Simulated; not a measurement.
# C2H2S: molecular dynamics, part 2 of 2

Purpose: to follow the molecule's vibrations and see whether its bonds hold. The start is relaxed first. Runs: 150 steps of 0.5 fs under a Langevin thermostat at 2000 K; 150 steps of 1 fs under a Langevin thermostat at 100 K. SMILES of the start: C#CS.

UKS r2SCAN-D4/def2-SVP.

## Step 7: Run 2

150 steps of 1 fs under a Langevin thermostat at 100 K, starting from the last frame of an earlier run, with new velocities.

input.yaml reads:

```yaml
crystal:
  periodic: [false, false, false]
  atoms:
    - { symbol: C, position_ang: [-1.242038, -0.257528, 0.569832] }
    - { symbol: C, position_ang: [0.017048, -0.176765, 0.773168] }
    - { symbol: S, position_ang: [1.565535, -0.150632, 0.021285] }
    - { symbol: H, position_ang: [-2.37325, -0.257813, 0.534731] }
    - { symbol: H, position_ang: [1.02147, 0.161793, -1.162376] }
magnetization:
  spin_polarized: true
basis:
  gaussian: { orbitals: def2-SVP }
hamiltonian:
  xc: r2scan
  dispersion: d4
md:
  timestep: 1.0
  n_steps: 150
  ensemble: nvt_langevin
  temperature: 100.0
  initial_velocities: maxwell_boltzmann
  seed: 222289
  friction: 0.005
```

The run is started by

```console
$ dft run input.yaml --threads 1 --pin off --max-ram 2048MiB --backend cpu --events-out ev --progress --plain --runs-dir out
```

Standard output (excerpt; [...] marks lines left out):

```text
Warning: RAYON_NUM_THREADS=1 ignored (pool sized by the plan → 1); use --threads N
[...]
Functional definition: r2SCAN
[...]
637 factors; their error is unknown
[...]
mean field -12931.91784869 eV, -475.2392153704 hartree, gradient 2.8e-5 eV, S^2 0.000000; 1 other end points of the search recorded, 0 dependent functions left out
[...]
reference -12931.91785562 eV, -475.2392156251 hartree; 15, 15 occupied and 41, 41 virtual orbitals, 637 factors
md step     0: t =     0.00 fs  T =    80.0 K  F+E_penalty+E_count = -12931.93600752 eV  E_kin = 0.051704 eV  (45 SCF iters)
[...]
md step    19: t =    19.00 fs  T =   641.8 K  F+E_penalty+E_count = -12932.33725539 eV  E_kin = 0.414805 eV  (32 SCF iters, 3 dispersion substeps)
[...]
md step    38: t =    38.00 fs  T =   517.6 K  F+E_penalty+E_count = -12932.30163709 eV  E_kin = 0.334535 eV  (34 SCF iters, 3 dispersion substeps)
[...]
md step    57: t =    57.00 fs  T =   139.4 K  F+E_penalty+E_count = -12932.06511630 eV  E_kin = 0.090091 eV  (35 SCF iters, 3 dispersion substeps)
[...]
md step    74: t =    74.00 fs  T =   509.6 K  F+E_penalty+E_count = -12932.32082921 eV  E_kin = 0.329375 eV  (34 SCF iters, 3 dispersion substeps)
md step    75: t =    75.00 fs  T =   555.1 K  F+E_penalty+E_count = -12932.34414159 eV  E_kin = 0.358763 eV  (34 SCF iters, 3 dispersion substeps)
```

## Step 8: More of the same log: dynamics from the last frame of an earlier run

Output, continued (excerpt; [...] marks lines left out):

```text
md step    76: t =    76.00 fs  T =   584.0 K  F+E_penalty+E_count = -12932.35544807 eV  E_kin = 0.377467 eV  (35 SCF iters, 3 dispersion substeps)
[...]
md step    94: t =    94.00 fs  T =   596.9 K  F+E_penalty+E_count = -12932.40378159 eV  E_kin = 0.385745 eV  (33 SCF iters, 3 dispersion substeps)
[...]
md step   112: t =   112.00 fs  T =   205.0 K  F+E_penalty+E_count = -12932.18140834 eV  E_kin = 0.132501 eV  (34 SCF iters, 3 dispersion substeps)
[...]
md step   130: t =   130.00 fs  T =   281.6 K  F+E_penalty+E_count = -12932.24997757 eV  E_kin = 0.182006 eV  (34 SCF iters, 3 dispersion substeps)
[...]
md step   148: t =   148.00 fs  T =   606.1 K  F+E_penalty+E_count = -12932.50167456 eV  E_kin = 0.391703 eV  (31 SCF iters, 3 dispersion substeps)
[...]
md step   149: t =   149.00 fs  T =   619.4 K  F+E_penalty+E_count = -12932.49957351 eV  E_kin = 0.400329 eV  (31 SCF iters, 3 dispersion substeps)
[...]
md step   150: t =   150.00 fs  T =   575.1 K  F+E_penalty+E_count = -12932.48448345 eV  E_kin = 0.371689 eV  (33 SCF iters, 3 dispersion substeps)
Total energy: -12932.48449048 eV, -475.2600390722 hartree
Atom 0 at    -1.141664    -0.086137     0.893378 Å, force    -1.681306    -0.202997     0.495319 eV/Å
Atom 1 at    -0.004379    -0.136445     0.505241 Å, force     1.814895    -0.113936    -0.574390 eV/Å
Atom 2 at     1.654840    -0.072966     0.208147 Å, force     0.168336     0.662980     0.876988 eV/Å
Atom 3 at    -2.143835    -0.212016     1.254798 Å, force    -0.094892     0.171344    -0.003840 eV/Å
Atom 4 at     1.734065    -0.772016    -0.911290 Å, force    -0.207033    -0.517391    -0.794076 eV/Å
Dipole moment:    -0.018158    -0.146373    -0.151912 e Å
```

Wall time 8 min (1 thread of Arm Neoverse V1, shared host); peak memory 0.13 GiB.

## Step 9: Frames and traces

One step in 11; energies are changes from step 0:

```
time (fs)  T (K)  potential energy change (meV/atom)
      0.0     80                                 0.0
     11.0    484                               -59.3
     22.0    812                              -102.9
     33.0    451                               -64.7
     44.0    482                               -72.5
     55.0    278                               -43.9
     66.0    273                               -40.7
     77.0    563                               -82.5
     88.0    470                               -75.6
     99.0    557                               -91.9
    110.0    281                               -59.8
    121.0    188                               -48.3
    132.0    359                               -75.3
    143.0    500                               -95.7
    150.0    575                              -109.7
```

time (fs), T (K) and a bar:
```
      0.0         80 
      7.0        338 ##########
     13.0        550 ###################
     20.0        764 ############################
     26.0        820 ##############################
     33.0        451 ###############
     39.0        460 ###############
     46.0        404 #############
     52.0        404 #############
     59.0        272 ########
     65.0        203 #####
     72.0        403 #############
     78.0        527 ##################
     85.0        506 #################
     91.0        608 #####################
     98.0        543 ###################
    104.0        364 ###########
    111.0        236 ######
    117.0        263 #######
    124.0        210 #####
    130.0        282 ########
    137.0        413 #############
    143.0        500 #################
    150.0        575 ####################
```

Maxima of the velocity power spectrum (cm⁻¹, relative height; resolution about 440 cm⁻¹): 280 (100), 670 (56), 2110 (41).

## Step 10: Frames from the trajectory

Extended XYZ, with forces in eV/Å:

```xyz
5
time_fs=19.0 T=642 dE=-0.4012
C    -1.228   -0.265    0.678    0.057   -0.015    0.240
C     0.000   -0.136    0.554   -3.436   -0.550    0.001
S     1.565   -0.145    0.057    1.559    0.192   -0.583
H    -2.333   -0.431    0.811    1.747    0.369   -0.083
H     1.320   -0.158   -1.296    0.072    0.004    0.425
5
time_fs=38.0 T=518 dE=-0.3656
C    -1.212   -0.250    0.826   -2.525   -0.103    1.305
C    -0.155   -0.190    0.249    3.556    0.032   -0.369
S     1.617   -0.124    0.096   -2.009    0.027    0.285
H    -2.178   -0.309    1.369    1.011    0.087   -0.817
H     1.693   -0.334   -1.225   -0.033   -0.043   -0.404
5
time_fs=56.0 T=171 dE=-0.1460
C    -1.054   -0.202    0.863   -6.357    0.384    2.969
C    -0.106   -0.253    0.167    4.313   -0.123   -2.191
S     1.546   -0.107    0.128    1.574   -0.124   -1.172
H    -2.044   -0.046    1.310    0.783   -0.243   -0.211
H     1.846   -0.401   -1.192   -0.313    0.107    0.605
5
time_fs=75.0 T=555 dE=-0.4081
C    -1.160   -0.169    0.860   -2.197    0.289    0.779
C    -0.102   -0.285    0.281    2.443    0.447   -0.142
S     1.618   -0.083    0.109   -1.208   -0.081    0.693
H    -2.153    0.020    1.306    0.958   -0.371   -0.513
H     1.742   -0.452   -1.157    0.004   -0.285   -0.817
5
time_fs=94.0 T=597 dE=-0.4678
C    -1.231   -0.176    0.781    1.243   -0.501    0.045
C    -0.008   -0.204    0.528   -1.899    0.251    0.088
S     1.645   -0.074    0.089   -0.899   -0.500   -0.636
H    -2.288   -0.359    1.097    1.423    0.337   -0.433
H     1.502   -0.640   -1.186    0.132    0.413    0.935
5
time_fs=112.0 T=205 dE=-0.2454
C    -1.148   -0.241    0.720    1.313    0.412    0.323
C     0.086   -0.035    0.703   -4.624   -0.815   -0.060
S     1.603   -0.076    0.102    2.467    0.708    0.482
H    -2.239   -0.397    0.757    0.999    0.231    0.162
H     1.300   -0.748   -0.990   -0.154   -0.536   -0.907
5
time_fs=131.0 T=334 dE=-0.3540
C    -1.186   -0.245    0.783    1.380    0.820    0.167
C     0.028    0.009    0.712   -0.919   -0.902   -0.717
S     1.661   -0.076    0.137   -1.192   -0.299   -0.141
H    -2.267   -0.235    0.839    0.261   -0.083    0.112
H     1.275   -0.845   -0.954    0.470    0.464    0.580
5
time_fs=150.0 T=575 dE=-0.5485
C    -1.142   -0.086    0.893   -1.681   -0.203    0.495
C    -0.004   -0.136    0.505    1.815   -0.114   -0.574
S     1.655   -0.073    0.208    0.168    0.663    0.877
H    -2.144   -0.212    1.255   -0.095    0.171   -0.004
H     1.734   -0.772   -0.911   -0.207   -0.517   -0.794
```

On run 2: The bonding pattern survives the run.

## Step 11: Results

What follows sums up all 2 parts.

```
                               quantity                                     value
                relaxation of the start                   5 moves, 0.338 eV lower
                          run 1: length                       150 steps of 0.5 fs
run 1: temperature, first and last step                           1600 and 1262 K
        run 1: temperature, second half           mean 1482 K, from 594 to 2058 K
   run 1: potential energy, second half  +135 meV/atom from this run's first step
          run 1: bonds formed or broken                                         0
                          run 2: length                         150 steps of 1 fs
run 2: temperature, first and last step                              80 and 575 K
        run 2: temperature, second half             mean 420 K, from 141 to 659 K
   run 2: potential energy, second half   -77 meV/atom from this run's first step
          run 2: bonds formed or broken                                         0
```

In words: Mean temperatures of the second halves: 1482 K, 420 K. No bond formed or broke in any run. 150 fs on 5 atoms is far too short and small for converged averages. The nuclei move classically, without zero-point motion, which matters most for hydrogen.
